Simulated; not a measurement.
How the smallest direct gap on the k points sampled of wurtzite GaN moves with the method

No measured value is used here.

```csv
level (code),value (eV)
LDA+SOC,[?]
BLYP,2.00
PBEsol+SOC,1.84
RPBE,1.95
r²SCAN+SOC,2.31
```

Question: Fill in the missing entries.

Answer: 
- LDA+SOC, value (eV): 1.91

Computed values are for a static lattice. Levels without +SOC have no spin–orbit coupling; where heavier elements are present it shifts gaps, mostly down, and can invert bands.  Values are at the measured cell. Cutoffs differ between the levels. The program's density-functional and Hartree–Fock values are scalar-relativistic unless marked +SOC, with PAW data made under PBE.
